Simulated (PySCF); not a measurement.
**C₆H₈: a tour of settings**

Which settings matter for C₆H₈ (`C#CCC1CC1`)?

The runs use PySCF 2.14.0, with density-fitted response routines of our own; the level of theory stands in each step. All values are computed, except where a source is named. Atoms are numbered from 0 throughout.

## Step 1: The starting structure

14 atoms, charge 0, multiplicity 1; geometry from: GFN2-xTB.

Bonds of the start (Å): C0–C1 1.20, C1–C2 1.45, C2–C3 1.52, C3–C4 1.50, C4–C5 1.50, C5–C3 1.50, C0–H6 1.05, C2–H7 1.09, C2–H8 1.10, C3–H9 1.08, C4–H10 1.08, C4–H11 1.08, C5–H12 1.08, C5–H13 1.08.

## Step 2: Indirect couplings: wB97X-D/def2-SVP

What the job is given:

```
{"job": {"kind": "j", "xc": "wB97X-D", "basis": "def2-SVP"}, "charge": 0, "multiplicity": 1}
C      2.952245     0.478444     0.021077
C      1.931497    -0.142128     0.085439
C      0.679211    -0.867349     0.181316
C     -0.386246    -0.026182     0.854975
C     -1.194969     0.938735     0.043431
C     -1.831979    -0.307333     0.581641
H      3.853594     1.010695    -0.043727
H      0.352515    -1.145993    -0.824618
H      0.845424    -1.786312     0.753799
H     -0.122239     0.278060     1.860815
H     -1.463405     1.886616     0.484340
H     -1.003578     0.995353    -1.017733
H     -2.073995    -1.095843    -0.115384
H     -2.538753    -0.217236     1.392488
```

With the program's defaults for keys left out, this is: wB97X-D/def2-SVP indirect spin-spin coupling, non-relativistic, gas phase.

The run is started by

```bash
> OMP_NUM_THREADS=1 python probes_run.py task.json out
```

One launch serves the whole session: the jobs run in the order shown.

Log:

```text
coarse grid: 11480 points
cycle   1  E = -233.0300219667  dE =  1.046e+00  |g| = 2.957e-01  |ddm| = 3.949e+00
cycle   2  E = -233.0497358438  dE = -1.971e-02  |g| = 1.664e-01  |ddm| = 6.581e-01
cycle   3  E = -233.0561272074  dE = -6.391e-03  |g| = 5.492e-02  |ddm| = 2.058e-01
cycle   4  E = -233.0566964978  dE = -5.693e-04  |g| = 2.963e-02  |ddm| = 8.014e-02
cycle   5  E = -233.0569131246  dE = -2.166e-04  |g| = 4.254e-03  |ddm| = 2.904e-02
cycle   6  E = -233.0569174947  dE = -4.370e-06  |g| = 9.563e-04  |ddm| = 6.377e-03
final grid: 110224 points
cycle   7  E = -233.0984654403  dE = -1.011e-04  |g| = 3.872e-03  |ddm| = 4.093e-02
cycle   8  E = -233.0984682431  dE = -2.803e-06  |g| = 2.679e-03  |ddm| = 1.040e-02
cycle   9  E = -233.0984699869  dE = -1.744e-06  |g| = 4.909e-04  |ddm| = 2.819e-03
cycle  10  E = -233.0984700244  dE = -3.750e-08  |g| = 4.014e-04  |ddm| = 1.203e-03
cycle  11  E = -233.0984700637  dE = -3.933e-08  |g| = 4.937e-05  |ddm| = 3.828e-04
cycle  12  E = -233.0984700645  dE = -7.407e-10  |g| = 1.380e-05  |ddm| = 9.925e-05
converged SCF energy = -233.0984700645

Indirect spin-spin couplings (Hz)
  i      j    bonds     total        FC       PSO       DSO        SD
  0 C    1 C    1    408.665   402.940     5.634     0.091         -
  0 C    2 C    2     19.696    20.014    -0.177    -0.140         -
  0 C    3 C    3      7.090     7.162    -0.026    -0.046         -
  0 C    4 C    4     -0.260    -0.243     0.015    -0.031         -
  0 C    5 C    4      0.925     0.932     0.063    -0.070         -
  0 C    6 H    1    314.537   315.810    -1.808     0.535         -
  0 C    7 H    3      7.109     6.986     0.560    -0.437         -
  0 C    8 H    3      7.088     6.958     0.578    -0.448         -
  0 C    9 H    4     -0.372    -0.266     0.024    -0.130         -
  0 C   13 H    5      0.199     0.258     0.204    -0.263         -
  1 C    2 C    1    151.808   153.034    -1.459     0.232         -
  1 C    3 C    2    -11.275   -11.232    -0.100     0.057         -
  1 C    4 C    3      1.737     1.730     0.000     0.007         -
  1 C    5 C    3     10.615    10.647     0.026    -0.058         -
  1 C    6 H    2     41.444    37.657     5.006    -1.220         -
  1 C    7 H    2    -16.004   -15.880    -0.063    -0.060         -
  1 C    8 H    2    -15.493   -15.367    -0.045    -0.081         -
  1 C    9 H    3      2.500     2.391     0.008     0.101         -
  1 C   11 H    4     -0.307    -0.390    -0.014     0.097         -
  1 C   12 H    4     -0.634    -0.593     0.151    -0.192         -
  1 C   13 H    4      0.639     0.704     0.219    -0.284         -
  2 C    3 C    1     93.025    93.007    -0.234     0.251         -
  2 C    4 C    2     -2.264    -2.156    -0.100    -0.009         -
  2 C    5 C    2     -0.405    -0.308    -0.090    -0.007         -
  2 C    6 H    3      3.900     4.029     0.358    -0.487         -
  2 C    7 H    1    155.233   153.644     0.651     0.939         -
  2 C    8 H    1    157.709   156.146     0.671     0.891         -
  2 C    9 H    2     -1.066    -1.094     0.170    -0.142         -
  2 C   10 H    3      2.773     2.902     0.268    -0.398         -
  2 C   11 H    3      6.246     6.188    -0.024     0.082         -
  2 C   12 H    3      6.720     6.637    -0.006     0.089         -
  2 C   13 H    3      3.224     3.344     0.267    -0.386         -
  3 C    4 C    1     45.780    46.396    -0.826     0.210         -
  3 C    5 C    1     43.129    43.709    -0.788     0.208         -
  3 C    6 H    4     -2.830    -2.713     0.114    -0.231         -
  3 C    7 H    2     -9.419    -9.547     0.173    -0.045         -
  3 C    8 H    2     -7.697    -7.769     0.108    -0.037         -
  3 C    9 H    1    202.999   201.576     0.340     1.082         -
  3 C   10 H    2     -3.267    -3.289     0.307    -0.285         -
  3 C   11 H    2     -4.439    -4.441     0.263    -0.262         -
  3 C   12 H    2     -3.838    -3.845     0.279    -0.272         -
  3 C   13 H    2     -3.081    -3.111     0.320    -0.291         -
  4 C    5 C    1     44.009    44.378    -0.548     0.179         -
  4 C    7 H    3      2.582     2.473     0.048     0.061         -
  4 C    8 H    3      8.823     8.998     0.276    -0.451         -
  4 C    9 H    2     -3.396    -3.379     0.274    -0.291         -
  4 C   10 H    1    198.840   197.483     0.523     0.833         -
  4 C   11 H    1    193.146   191.750     0.527     0.870         -
  4 C   12 H    2     -3.644    -3.654     0.352    -0.342         -
  4 C   13 H    2     -3.675    -3.700     0.389    -0.364         -
  5 C    6 H    5     -0.181    -0.085     0.155    -0.251         -
  5 C    7 H    3      2.340     2.233     0.044     0.063         -
  5 C    8 H    3      1.227     1.268     0.093    -0.134         -
  5 C    9 H    2     -3.131    -3.116     0.287    -0.302         -
  5 C   10 H    2     -3.600    -3.617     0.380    -0.364         -
  5 C   11 H    2     -3.570    -3.577     0.348    -0.341         -
  5 C   12 H    1    191.158   189.732     0.572     0.854         -
  5 C   13 H    1    197.707   196.334     0.550     0.823         -
  6 H    7 H    4     -3.191    -2.636     1.000    -1.556         -
  6 H    8 H    4     -3.188    -2.630     1.027    -1.585         -
  6 H    9 H    5     -0.259     0.083     0.404    -0.746         -
  6 H   10 H    6     -0.259    -0.020     0.348    -0.587         -
  6 H   11 H    6     -0.294    -0.048     0.284    -0.530         -
  6 H   12 H    6     -0.311    -0.002     0.592    -0.901         -
  6 H   13 H    6     -0.360    -0.054     0.593    -0.898         -
  7 H    8 H    2    -13.995   -13.654     1.776    -2.117         -
  7 H    9 H    3      6.608     7.477     1.930    -2.799         -
  7 H   10 H    4     -0.715    -0.229     1.146    -1.632         -
  7 H   11 H    4      0.287    -0.236    -0.960     1.483         -
  7 H   12 H    4      0.383    -0.143    -0.962     1.488         -
  7 H   13 H    4     -0.642    -0.168     1.139    -1.612         -
  8 H    9 H    3      1.878     1.934     0.375    -0.431         -
  8 H   11 H    4     -0.959    -0.500     1.112    -1.570         -
  8 H   12 H    4     -0.344    -0.331     0.088    -0.101         -
  8 H   13 H    4     -0.369    -0.051     0.691    -1.009         -
  9 H   10 H    3      5.702     5.710     0.233    -0.241         -
  9 H   11 H    3      2.217     3.085     1.861    -2.729         -
  9 H   12 H    3      2.233     3.111     1.878    -2.756         -
  9 H   13 H    3      5.678     5.701     0.256    -0.279         -
 10 H   11 H    2     -7.412    -6.735     2.225    -2.902         -
 10 H   12 H    3      2.879     3.765     1.914    -2.800         -
 10 H   13 H    3      6.261     6.343     0.406    -0.488         -
 11 H   12 H    3      6.389     6.426     0.303    -0.341         -
 11 H   13 H    3      2.893     3.774     1.913    -2.794         -
 12 H   13 H    2     -7.430    -6.741     2.261    -2.951         -
```

Run time: 23 s. Hardware: 1 thread of Arm Neoverse V1, shared host.

The basis is not made for couplings: without tight functions at the nuclei these values are rough.

Couplings of 1 Hz or more over one to four bonds, nine at most for each number, with means over like pairs (isotopes 13C, 1H):

```
   pair  bonds  J (Hz)  Fermi contact (Hz)  dihedral (°)
  C0–C1      1   408.7               402.9             –
  C0–H6      1   314.5               315.8             –
  C3–H9      1   203.0               201.6             –
 C4–H10      1   198.3               196.9             –
 C4–H11      1   192.2               190.7             –
  C2–H7      1   156.5               154.9             –
  C1–C2      1   151.8               153.0             –
  C2–C3      1    93.0                93.0             –
  C3–C4      1    44.5                45.1             –
  C1–H6      2    41.4                37.7             –
  C0–C2      2    19.7                20.0             –
  C1–H7      2   -15.7               -15.6             –
  H7–H8      2   -14.0               -13.7             –
  C1–C3      2   -11.3               -11.2             –
  C3–H7      2    -8.6                -8.7             –
H10–H11      2    -7.4                -6.7             –
 C3–H11      2    -4.1                -4.1             –
 C4–H13      2    -3.6                -3.7             –
  C0–H7      3     7.1                 7.0             –
  C0–C3      3     7.1                 7.2             –
 C2–H11      3     6.5                 6.4             1
H11–H12      3     6.4                 6.4             0
H10–H13      3     6.3                 6.3             0
  C1–C4      3     6.2                 6.2             –
 H9–H10      3     5.7                 5.7             1
  C4–H8      3     5.6                 5.6             –
  H7–H9      3     4.2                 4.7             –
  H6–H7      4    -3.2                -2.6             –
  C3–H6      4    -2.8                -2.7             –
```

Means hide unlike values in this fixed geometry: C1–C4 from 1.7 to 10.6 Hz; C4–H8 from 2.3 to 8.8 Hz; H7–H9 from 1.9 to 6.6 Hz. They hold only if the pairs exchange fast.

The spin-dipole term was not solved, so all couplings lack that part.

## Step 3: Shielding tensors: PBE/6-31G-J

The job, as its differences from that of step 2:

```diff
@@ -1,2 +1,2 @@
-{"job": {"kind": "j", "xc": "wB97X-D", "basis": "def2-SVP"}, "charge": 0, "multiplicity": 1}
+{"job": {"kind": "nmr", "xc": "PBE", "basis": "6-31G-J", "pop": false, "scf": {"conv": 0.1, "guess": "random", "max_cycle": 65}}, "charge": 0, "multiplicity": 1}
 C      2.952245     0.478444     0.021077
```

Method: GIAO PBE/6-31G-J NMR shielding, non-relativistic, gas phase.

Log:

```text
start from random orthonormal orbitals
final grid: 110224 points
cycle   1  E = -197.9217469889  dE = -8.059e+02  |g| = 8.972e+00  |ddm| = 1.241e+03
cycle   2  E = -149.4858704219  dE =  4.844e+01  |g| = 7.884e+00  |ddm| = 4.499e+01
cycle   3  E = -182.6246229941  dE = -3.314e+01  |g| = 6.794e+00  |ddm| = 8.759e+01
cycle   4  E = -215.6507477598  dE = -3.303e+01  |g| = 5.616e+00  |ddm| = 7.795e+01
cycle   5  E = -219.1038451849  dE = -3.453e+00  |g| = 4.798e+00  |ddm| = 3.214e+01
cycle   6  E = -232.5076283401  dE = -1.340e+01  |g| = 1.377e+00  |ddm| = 1.274e+01
cycle   7  E = -231.5595150421  dE =  9.481e-01  |g| = 2.075e+00  |ddm| = 3.790e+00
cycle   8  E = -232.8021463603  dE = -1.243e+00  |g| = 7.910e-01  |ddm| = 2.005e+00
cycle   9  E = -232.9497366555  dE = -1.476e-01  |g| = 4.462e-01  |ddm| = 7.284e-01
cycle  10  E = -232.9953430115  dE = -4.561e-02  |g| = 2.625e-01  |ddm| = 5.598e-01
converged SCF energy = -232.9953430115

GIAO shielding tensors (ppm)
atom      isotropic    diamagn.    paramagn.     s11        s22        s33       span
  0 C       85.934     286.887    -200.953     -3.307      5.367    255.743    259.050
  1 C      287.403     262.869      24.535    268.561    294.640    299.009     30.448
  2 C      122.244     242.086    -119.842     89.543    112.560    164.629     75.086
  3 C      178.406     242.841     -64.435    154.003    161.256    219.958     65.955
  4 C      200.283     248.511     -48.228    166.120    196.846    237.884     71.764
  5 C      198.907     254.481     -55.574    167.076    196.448    233.197     66.121
  6 H       34.223      31.599       2.625     30.681     31.942     40.047      9.366
  7 H       30.781      28.853       1.928     19.383     28.139     44.821     25.438
  8 H       26.434      28.042      -1.607     12.397     29.154     37.752     25.355
  9 H       32.291      29.916       2.375     23.554     28.102     45.216     21.662
 10 H       32.739      30.687       2.052     23.409     29.484     45.323     21.914
 11 H       34.056      30.696       3.360     25.135     27.766     49.267     24.132
 12 H       33.662      30.452       3.211     24.191     29.202     47.594     23.403
 13 H       33.483      30.156       3.326     24.839     29.499     46.110     21.271
```

It took 12 s on 1 thread of Arm Neoverse V1, shared host.

It converged, yet the result is unsound: the SCF threshold of 0.1 Eh is far too loose.

## Step 4: Spin-spin couplings: BLYP/6-31G-J

The job, as its differences from that of step 3:

```diff
@@ -1,2 +1,2 @@
-{"job": {"kind": "nmr", "xc": "PBE", "basis": "6-31G-J", "pop": false, "scf": {"conv": 0.1, "guess": "random", "max_cycle": 65}}, "charge": 0, "multiplicity": 1}
+{"job": {"kind": "j", "xc": "BLYP", "basis": "6-31G-J", "scf": {"level_shift": 0.1, "conv": 1e-06}}, "charge": 0, "multiplicity": 1}
 C      2.952245     0.478444     0.021077
```

With the program's defaults for keys left out, this is: BLYP/6-31G-J indirect spin-spin coupling, non-relativistic, gas phase.

Log:

```text
final grid: 110224 points
cycle   1  E = -233.1599802760  dE =  6.301e-01  |g| = 4.291e-01  |ddm| = 3.808e+00
cycle   2  E = -233.1628801089  dE = -2.900e-03  |g| = 4.326e-01  |ddm| = 9.835e-01
cycle   3  E = -233.2108726444  dE = -4.799e-02  |g| = 7.957e-02  |ddm| = 4.122e-01
cycle   4  E = -233.2120350361  dE = -1.162e-03  |g| = 5.088e-02  |ddm| = 1.392e-01
cycle   5  E = -233.2126121299  dE = -5.771e-04  |g| = 1.139e-02  |ddm| = 4.684e-02
cycle   6  E = -233.2126473710  dE = -3.524e-05  |g| = 1.554e-03  |ddm| = 1.274e-02
cycle   7  E = -233.2126480378  dE = -6.668e-07  |g| = 4.367e-04  |ddm| = 2.698e-03
level shift removed, Fock matrix diagonalised once more
converged SCF energy = -233.2126480378

Indirect spin-spin couplings (Hz)
  i      j    bonds     total        FC       PSO       DSO        SD
  0 C    1 C    1    192.564   187.418     5.029     0.117         -
  0 C    2 C    2     12.870    13.249    -0.241    -0.138         -
  0 C    3 C    3      2.170     2.247    -0.032    -0.045         -
  0 C    5 C    4      0.545     0.562     0.053    -0.069         -
  0 C    6 H    1    272.204   271.934    -0.327     0.598         -
  0 C    7 H    3      3.501     3.483     0.443    -0.426         -
  0 C    8 H    3      3.578     3.549     0.465    -0.436         -
  0 C    9 H    4     -0.255    -0.127    -0.004    -0.124         -
  1 C    2 C    1     68.665    69.992    -1.560     0.233         -
  1 C    3 C    2     -2.809    -2.759    -0.103     0.054         -
  1 C    4 C    3      1.006     0.997     0.003     0.006         -
  1 C    5 C    3      6.919     6.963     0.014    -0.059         -
  1 C    6 H    2     51.796    49.043     3.945    -1.192         -
  1 C    7 H    2     -9.794    -9.732    -0.009    -0.054         -
  1 C    8 H    2     -9.291    -9.223     0.006    -0.074         -
  1 C    9 H    3      2.546     2.413     0.032     0.101         -
  1 C   12 H    4     -0.618    -0.560     0.134    -0.193         -
  1 C   13 H    4      0.842     0.965     0.161    -0.284         -
  2 C    3 C    1     41.153    41.217    -0.313     0.249         -
  2 C    4 C    2     -1.038    -0.903    -0.127    -0.008         -
  2 C    5 C    2      0.209     0.329    -0.112    -0.007         -
  2 C    6 H    3      2.790     3.116     0.157    -0.482         -
  2 C    7 H    1    140.547   138.523     1.006     1.018         -
  2 C    8 H    1    140.669   138.646     1.052     0.971         -
  2 C    9 H    2      1.768     1.740     0.162    -0.134         -
  2 C   10 H    3      3.106     3.325     0.175    -0.395         -
  2 C   11 H    3      7.049     6.972    -0.007     0.085         -
  2 C   12 H    3      7.238     7.125     0.022     0.091         -
  2 C   13 H    3      3.626     3.832     0.178    -0.383         -
  3 C    4 C    1     12.535    13.045    -0.731     0.220         -
  3 C    5 C    1     10.824    11.298    -0.692     0.218         -
  3 C    6 H    4     -2.494    -2.299     0.034    -0.229         -
  3 C    7 H    2     -6.595    -6.706     0.146    -0.035         -
  3 C    8 H    2     -4.852    -4.971     0.151    -0.031         -
  3 C    9 H    1    175.223   173.273     0.797     1.152         -
  3 C   10 H    2     -1.534    -1.468     0.199    -0.265         -
  3 C   11 H    2     -2.283    -2.229     0.189    -0.243         -
  3 C   12 H    2     -2.044    -1.999     0.210    -0.254         -
  3 C   13 H    2     -1.337    -1.277     0.211    -0.272         -
  4 C    5 C    1     10.687    10.893    -0.394     0.188         -
  4 C    7 H    3      3.077     2.969     0.040     0.068         -
  4 C    8 H    3      9.243     9.521     0.165    -0.443         -
  4 C    9 H    2     -0.876    -0.812     0.208    -0.273         -
  4 C   10 H    1    171.568   169.634     1.037     0.897         -
  4 C   11 H    1    170.567   168.636     0.997     0.934         -
  4 C   12 H    2     -1.962    -1.900     0.263    -0.325         -
  4 C   13 H    2     -2.189    -2.148     0.306    -0.347         -
  5 C    6 H    5     -0.188    -0.029     0.088    -0.248         -
  5 C    7 H    3      2.785     2.678     0.037     0.070         -
  5 C    8 H    3      1.118     1.194     0.052    -0.128         -
  5 C    9 H    2     -0.771    -0.702     0.215    -0.284         -
  5 C   10 H    2     -2.093    -2.040     0.294    -0.347         -
  5 C   11 H    2     -1.926    -1.861     0.259    -0.324         -
  5 C   12 H    1    169.337   167.368     1.050     0.919         -
  5 C   13 H    1    170.660   168.706     1.068     0.886         -
  6 H    7 H    4     -4.497    -3.430     0.464    -1.531         -
  6 H    8 H    4     -4.491    -3.424     0.492    -1.559         -
  6 H    9 H    5     -0.482     0.112     0.138    -0.732         -
  6 H   10 H    6     -0.447    -0.027     0.155    -0.575         -
  6 H   11 H    6     -0.483    -0.060     0.097    -0.520         -
  6 H   12 H    6     -0.552     0.003     0.335    -0.890         -
  6 H   13 H    6     -0.613    -0.067     0.341    -0.887         -
  7 H    8 H    2    -18.541   -17.620     1.033    -1.954         -
  7 H    9 H    3     11.711    13.316     1.140    -2.746         -
  7 H   10 H    4     -1.254    -0.343     0.692    -1.603         -
  7 H   11 H    4      0.422    -0.406    -0.666     1.493         -
  7 H   12 H    4      0.439    -0.393    -0.664     1.496         -
  7 H   13 H    4     -1.213    -0.320     0.691    -1.584         -
  8 H    9 H    3      3.328     3.531     0.171    -0.374         -
  8 H   10 H    4      0.201     1.181     0.830    -1.810         -
  8 H   11 H    4     -1.519    -0.679     0.699    -1.539         -
  8 H   12 H    4     -0.479    -0.423     0.020    -0.076         -
  8 H   13 H    4     -0.548     0.034     0.404    -0.986         -
  9 H   10 H    3      9.549     9.665     0.071    -0.187         -
  9 H   11 H    3      4.235     5.837     1.075    -2.677         -
  9 H   12 H    3      4.326     5.943     1.086    -2.703         -
  9 H   13 H    3      9.510     9.647     0.088    -0.224         -
 10 H   11 H    2     -8.633    -7.114     1.253    -2.772         -
 10 H   12 H    3      5.269     6.943     1.075    -2.749         -
 10 H   13 H    3     10.655    10.914     0.173    -0.432         -
 11 H   12 H    3     11.067    11.258     0.094    -0.284         -
 11 H   13 H    3      5.338     7.004     1.077    -2.743         -
 12 H   13 H    2     -8.468    -6.926     1.279    -2.820         -
```

Wall time 9.8 s (1 thread of Arm Neoverse V1, shared host).

In short: J(C0,H6) 272.2 Hz, J(C0,C1) 192.6 Hz, J(C3,H9) 175.2 Hz (means over like pairs).

(Part 1 of 2 ends here.)
